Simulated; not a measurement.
# One shape, several levels: doublet PH2F+

We compute a comparison of 6 runs (U-r2SCAN/STO-3G, U-revPBE/STO-3G, UB2PLYP/STO-3G, UBHLYP/STO-3G, UHSE06/STO-3G, UBCCD(T)/STO-3G) of doublet PH2F+. 

Program for the calculation: unnamed code.

50 further runs of the same task are left out: 50 set aside as unsound or not needed.

## 1. The structure to begin with

PH2F+: 4 atoms, total charge +1, spin state doublet. SMILES of the parent species: `FP`. Geometry: relaxed at GFN2-xTB. That shape belongs to the parent species and isn't relaxed for this state.

Bond lengths: F1–P2 1.632 Å, P2–H3 1.406 Å, P2–H4 1.406 Å. Angles: F1–P2–H3 93.5°, F1–P2–H4 93.5°, H3–P2–H4 91.6°.

## 2. The energy at U-r2SCAN/STO-3G (run 1)

in.yaml

```yaml
crystal:
  periodic: [false, false, false]
  atoms:
    - {symbol: F, position_ang: [1.160540, 0.668850, -0.222660]}
    - {symbol: P, position_ang: [-0.072030, -0.369080, -0.479670]}
    - {symbol: H, position_ang: [-1.053910, 0.574260, -0.129560]}
    - {symbol: H, position_ang: [-0.034600, -0.874030, 0.831900]}
basis:
  gaussian: {orbitals: STO-3G}
total_charge: 1
magnetization: {spin_polarized: true, initial_magnetization: 1}
hamiltonian: {xc: {name: r2SCAN}}
accuracy: high
```

Launch:

```bash
dft run in.yaml --threads 1 --pin off --max-ram 2610MiB --events-out events.jsonl --progress --plain --runs-dir runs
```

The program printed:

```text
Warning: RAYON_NUM_THREADS=1 ignored (pool sized by the plan → 1); use --threads N
Functional definition: r2SCAN
  name "r2SCAN"
  parameter k0 = 0.174
  parameter k1 = 0.065
  parameter a1 = 4.9479
  exchange = r2scan_x(k0 = k0, k1 = k1, a1 = a1)
  correlation = r2scan_c
268 factors; integrals over basis functions are off by at most 1.5e-8 eV
mean field evaluation 1: about -11877.5508 eV, gradient 2.4e1 eV
mean field evaluation 2: about -11778.8028 eV, gradient 1.4e2 eV
mean field evaluation 4: about -11882.8342 eV, gradient 1.1e1 eV
mean field evaluation 8: about -11883.6652 eV, gradient 1.4e-1 eV
mean field evaluation 16: about -11883.6654 eV, gradient 1.3e-5 eV
mean field -11883.66537879 eV, -436.7166476328 hartree, gradient 3.7e-9 eV, S^2 0.750997; 1 other end points of the search recorded, 0 dependent functions left out
reference -11883.66537937 eV, -436.7166476541 hartree; 13, 12 occupied and 3, 4 virtual orbitals, 268 factors
Total energy: -11883.66537937 eV, -436.7166476541 hartree
```

Run time: 4.2 s. Hardware: 1 thread of Arm Neoverse V2, shared host; peak memory 0.19 GiB.

## 3. The energy at U-revPBE/STO-3G (run 2)

input.yaml

```yaml
crystal:
  periodic: [false, false, false]
  atoms:
    - symbol: F
      position_ang: [1.160540, 0.668850, -0.222660]
    - symbol: P
      position_ang: [-0.072030, -0.369080, -0.479670]
    - symbol: H
      position_ang: [-1.053910, 0.574260, -0.129560]
    - symbol: H
      position_ang: [-0.034600, -0.874030, 0.831900]
basis:
  gaussian:
    orbitals: STO-3G
total_charge: 1
magnetization:
  spin_polarized: true
  initial_magnetization: 1
hamiltonian:
  xc: {name: revPBE}
accuracy: high
```

Launch:

```bash
dft run input.yaml --threads 1 --pin off --max-ram 2610MiB --events-out events.jsonl --progress --plain --runs-dir runs
```

The program printed:

```text
Warning: RAYON_NUM_THREADS=1 ignored (pool sized by the plan → 1); use --threads N
Functional definition: revPBE
  name "revPBE"
  parameter kappa = 1.245
  parameter beta = 0.06672455060314922
  exchange = pbe_x(kappa = kappa, mu = beta*pi^2/3)
  correlation = pbe_c(beta = beta)
268 factors; integrals over basis functions are off by at most 1.5e-8 eV
mean field evaluation 1: about -11875.9725 eV, gradient 2.4e1 eV
mean field evaluation 2: about -11730.1111 eV, gradient 1.6e2 eV
mean field evaluation 4: about -11881.1303 eV, gradient 1.4e1 eV
mean field evaluation 8: about -11882.5083 eV, gradient 1.8e-1 eV
mean field evaluation 16: about -11882.5085 eV, gradient 2.4e-6 eV
mean field -11882.50851844 eV, -436.6741337992 hartree, gradient 5.8e-8 eV, S^2 0.750414; 1 other end points of the search recorded, 0 dependent functions left out
reference -11882.50852019 eV, -436.6741338633 hartree; 13, 12 occupied and 3, 4 virtual orbitals, 268 factors
Total energy: -11882.50852019 eV, -436.6741338633 hartree
```

Run time: 1.2 s. Hardware: 1 thread of Arm Neoverse V2, shared host; peak memory 0.11 GiB.

Run 3 isn't shown in full; the table further down has it.

## 4. The energy at UBHLYP/STO-3G (run 4)

input.yaml

```yaml
basis:
  gaussian:
    orbitals: STO-3G
crystal:
  periodic: [false, false, false]
  atoms:
    - {symbol: F, position_ang: [1.160540, 0.668850, -0.222660]}
    - {symbol: P, position_ang: [-0.072030, -0.369080, -0.479670]}
    - {symbol: H, position_ang: [-1.053910, 0.574260, -0.129560]}
    - {symbol: H, position_ang: [-0.034600, -0.874030, 0.831900]}
total_charge: 1
magnetization:
  spin_polarized: true
  initial_magnetization: 1
hamiltonian:
  xc: {name: BHLYP}
accuracy: high
```

Launch:

```bash
dft run input.yaml --threads 1 --pin off --max-ram 2610MiB --events-out events.jsonl --progress --plain --runs-dir runs
```

The program printed:

```text
Warning: RAYON_NUM_THREADS=1 ignored (pool sized by the plan → 1); use --threads N
Functional definition: BHLYP
  name "BHLYP"
  parameter a = 0.5
  exchange = (1 - a)*b88_x + a*exact_x
  correlation = lyp_c
268 factors; integrals over basis functions are off by at most 1.5e-8 eV
mean field evaluation 1: about -11878.4679 eV, gradient 2.2e1 eV
mean field evaluation 2: about -11869.2380 eV, gradient 4.7e1 eV
mean field evaluation 4: about -11883.9210 eV, gradient 1.2e0 eV
mean field evaluation 8: about -11883.9641 eV, gradient 4.4e-2 eV
mean field evaluation 16: about -11883.9641 eV, gradient 3.3e-5 eV
mean field -11883.96413508 eV, -436.7276267241 hartree, gradient 6.3e-8 eV, S^2 0.758145; 0 other end points of the search recorded, 0 dependent functions left out
reference -11883.96414954 eV, -436.7276272555 hartree; 13, 12 occupied and 3, 4 virtual orbitals, 268 factors
Total energy: -11883.96414954 eV, -436.7276272555 hartree
```

It took 1.2 s on 1 thread of Arm Neoverse V2, shared host; peak memory 0.11 GiB.

Run 5 isn't shown in full; the table further down has it.

## 5. A single-point energy at UBCCD(T)/STO-3G (run 6)

run.yaml

```yaml
crystal:
  periodic: [false, false, false]
  atoms:
    - symbol: F
      position_ang: [1.160540, 0.668850, -0.222660]
    - symbol: P
      position_ang: [-0.072030, -0.369080, -0.479670]
    - symbol: H
      position_ang: [-1.053910, 0.574260, -0.129560]
    - symbol: H
      position_ang: [-0.034600, -0.874030, 0.831900]
basis:
  gaussian:
    orbitals: STO-3G
total_charge: 1
magnetization:
  spin_polarized: true
  initial_magnetization: 1
correlation:
  method: bccd_t
  frozen_orbitals: {F: 1, H: 0, P: 5}
accuracy: high
scf:
  omitted_lower_state_checks: [cluster_reference, increment]
```

Launch:

```bash
dft run run.yaml --threads 1 --pin off --max-ram 2610MiB --events-out events.jsonl --progress --plain --runs-dir runs
```

The program printed, shortened:

```text
Warning: RAYON_NUM_THREADS=1 ignored (pool sized by the plan → 1); use --threads N
Functional definition: HF
  name "HF"
[...]
268 factors; integrals over basis functions are off by at most 1.5e-8 eV
[...]
mean field -11858.87084702 eV, -435.8054653967 hartree, gradient 1.6e-8 eV, S^2 0.789069; 5 other end points of the search recorded, 0 dependent functions left out
6 core orbitals not correlated: weight in the atoms' cores, before any rotation towards them, 1.000 or more for the frozen orbitals, at most 0.000 for the correlated occupied ones
reference -11858.87084702 eV, -435.8054653967 hartree; 7, 6 occupied and 3, 4 virtual orbitals, 268 factors
second order -1.72262813 eV of doubles, -0.00000000 eV of singles
cycle   1  -2.18009875 eV  change   -4.6e-1 eV  update   8.3e-2
[...]
cycle  33  -2.54128023 eV  change  -4.8e-10 eV  update   1.3e-9
perturbative correction -0.10977567 eV, -0.0040341815 hartree
Total energy: -11861.52190292 eV, -435.9028899041 hartree
Checks for a lower state left out: cluster_reference, increment
```

It took 0.26 s on 1 thread of Arm Neoverse V2, shared host.

## 6. All runs side by side

```csv
run,level,frozen core orbitals,energy (Eh),⟨S²⟩,wall time
1,U-r2SCAN/STO-3G,–,-436.716648,0.751,4.2 s
2,U-revPBE/STO-3G,–,-436.674134,0.750,1.2 s
3,UB2PLYP/STO-3G,6,-436.497022,0.760,1.6 s
4,UBHLYP/STO-3G,–,-436.727627,0.758,1.2 s
5,UHSE06/STO-3G,–,-436.541660,0.752,1.4 s
6,UBCCD(T)/STO-3G,6,-435.902890,0.789,0.26 s
```

## 7. Outcome

| quantity | value |
| --- | --- |
| run 6: total energy | -435.90289 Eh |
| run 6: correlation energy (6 core orbitals frozen) | -97.4 mEh |
| run 6: (T) correction | -4.03 mEh |
| run 6: ⟨S²⟩ of the reference determinant | 0.789 |

**Reading.** Totals of different functionals can't be ranked against each other. In runs 1, 2, 3, 4, 5, 6 the basis is minimal, so the values are rough. All runs together took 10 s, the longest 4.2 s.
